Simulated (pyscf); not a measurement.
Single points on ωB97X-D3(BJ)/def2-SVP structures (PySCF, gas phase).

Problem. Estimate by transition-state theory (the high-pressure limit) the rate constant of H₂ (SMILES [H][H]) + H₂C=CH–CH=CH₂ (SMILES C=CC=C) → H₃C–CH=CH–CH₃ (SMILES CC=CC) (singlet surface; H–H broken, C–H, C–H formed; only by the concerted 1,4-addition that joins s-trans-butadiene to trans-2-butene) at 1200 K, with ωB97M-D3(BJ)/def2-TZVP energies (ideal gas, 1 atm, RRHO with modes under 100 cm⁻¹ raised to 100, one conformer, R ln 2 for chiral ones without a mode under 150 cm⁻¹; no tunnelling).

Solution. The electronic barrier is 54.2 kcal/mol and the thermal terms add +41.5, so ΔG‡ = 95.7 kcal/mol. With k_BT/h = 2.50e+13 s⁻¹ and RT = 2.385 kcal/mol, and a volume of 1.64e-19 cm³ per molecule at 1 atm, k = 1.5e-23 cm³ molecule⁻¹ s⁻¹. The product is born with the 92 kcal/mol of the reverse barrier and needs collisions to keep. Wigner's tunnelling factor for 1741i cm⁻¹ would be 1.18. A shift of 1 kcal/mol in the barrier changes k by a factor 1.5. This is the rate by this one saddle, not the overall rate: the concerted 1,4-addition to s-cis-butadiene, which gives cis-2-butene, has a lower barrier.
